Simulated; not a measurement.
A run for the program: R-PBE/def2-TZVPPD on NH3 (SMILES N) with ghost functions, monomers drawn apart or pushed together. Files ending in .json are basis or fitting sets from the Basis Set Exchange.

Input:
```yaml
crystal:
  periodic: [false, false, false]
  atoms:
    - {symbol: N, position_ang: [-0.04556400, -0.19027286, -0.09401091]}
    - {symbol: H, position_ang: [-0.95690397, 0.25199283, -0.12779790]}
    - {symbol: H, position_ang: [0.64279284, 0.52738622, -0.29046489]}
    - {symbol: H, position_ang: [-0.00485282, -0.86658747, -0.84794880]}
basis:
  gaussian:
    orbitals: def2-TZVPPD.json
    ghost_atoms:
      - {symbol: C, position_ang: [-0.28596949, 0.74605116, 5.39380758]}
      - {symbol: O, position_ang: [0.14413794, -0.11202203, 5.98123839]}
hamiltonian:
  xc: {name: PBE}
scf: {lower_state_search: off}
```

The head of its log:

```
WARN dft: RAYON_NUM_THREADS=1 ignored (pool sized by the plan → 1); use --threads N
Functional definition: PBE
these checks for a lower state are left out or cut short: stability, starts, cluster_reference, orbital_swaps, neighbouring_geometries, increment
integrals: 0.04 GiB planned
694 factors; their error is unknown
mean field: 0.38 GiB planned
mean field evaluation 1: about -1529.6065 eV, gradient 6.6e1 eV
mean field evaluation 2: about -1502.2020 eV, gradient 1.2e2 eV
```

Task: What total energy does the run end on?

Result: -56.5127 hartree.
